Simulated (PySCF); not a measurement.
## How does the HOMO–LUMO gap change from PBE0/pcSseg-2 to KT3/pcSseg-2?

All runs: PySCF with density fitting, gas phase, non-relativistic, closed shells, each molecule at its own PBE0-D3(BJ)/def2-TZVP geometry. Shieldings use GIAOs. PBE0: 25 % exact exchange; KT3: no exact exchange.

HOMO–LUMO gap (eV):

```json
{"molecule": "N#CSC#N", "PBE0/pcSseg-2": "6.98", "KT3/pcSseg-2": "4.75"}
{"molecule": "Fc1ccncc1", "PBE0/pcSseg-2": "6.94", "KT3/pcSseg-2": "4.72"}
{"molecule": "Fc1ccccn1", "PBE0/pcSseg-2": "6.55", "KT3/pcSseg-2": "?"}
{"molecule": "CC(=O)C#N", "PBE0/pcSseg-2": "6.29", "KT3/pcSseg-2": "3.78"}
{"molecule": "C=CN=C=O", "PBE0/pcSseg-2": "6.59", "KT3/pcSseg-2": "4.59"}
{"molecule": "Nc1ccc(F)cc1", "PBE0/pcSseg-2": "5.55", "KT3/pcSseg-2": "3.74"}
{"molecule": "Nc1ccccc1F", "PBE0/pcSseg-2": "5.92", "KT3/pcSseg-2": "4.10"}
{"molecule": "Nc1cccc(F)c1", "PBE0/pcSseg-2": "5.99", "KT3/pcSseg-2": "4.16"}
{"molecule": "c1cocn1", "PBE0/pcSseg-2": "7.19", "KT3/pcSseg-2": "5.12"}
{"molecule": "Fc1cccnc1", "PBE0/pcSseg-2": "6.51", "KT3/pcSseg-2": "4.38"}
{"molecule": "c1cnoc1", "PBE0/pcSseg-2": "7.33", "KT3/pcSseg-2": "5.25"}
```

Problem. Predict the missing value of `Fc1ccccn1` from the other molecules.

Solution. The functional change moves the other 10 molecules by -2.07 eV on average (standard deviation 0.22), which puts `Fc1ccccn1` at 6.55 − 2.07 = 4.48 eV. A straight line through the pairs, y = 0.819x − 0.89, gives 4.48 eV. The run gave 4.65 eV: the mean change misses by 0.17, the line by 0.17 eV.

Problem. Which of the two rules would one have trusted beforehand?

Solution. Leaving out each listed molecule in turn and predicting it from the rest, the mean change misses by 0.182 eV on average and the line by 0.174; so neither has a clear lead.

Problem. Is the change the same for all, and does it alter the order of the molecules?

Solution. Among the 10 molecules with both values given it runs from -2.51 eV for `CC(=O)C#N` to -1.81 eV for `Nc1ccc(F)cc1`; `Fc1ccccn1` moves by -1.90 eV, inside this range. The change is of one sign for all of them. Of the 45 pairs among the 10, 2 change order, the widest-spaced at PBE0/pcSseg-2 being `Nc1ccccc1F` and `CC(=O)C#N`, 0.37 eV apart there.

Neither level serves as a reference here, and other classes of molecule may behave otherwise.

Wall-clock times with 5 to 14 atoms in the input: PBE0/pcSseg-2 NMR shielding (11 runs), 9.5 s to 2.3 min each; KT3/pcSseg-2 NMR shielding (11 runs), 13 s to 2.2 min each. They ran on 1 to 2 threads of various AMD EPYC, Arm Neoverse and Intel Xeon processors. Each time covers all that its run computed. The hosts were shared, so the times are rough.
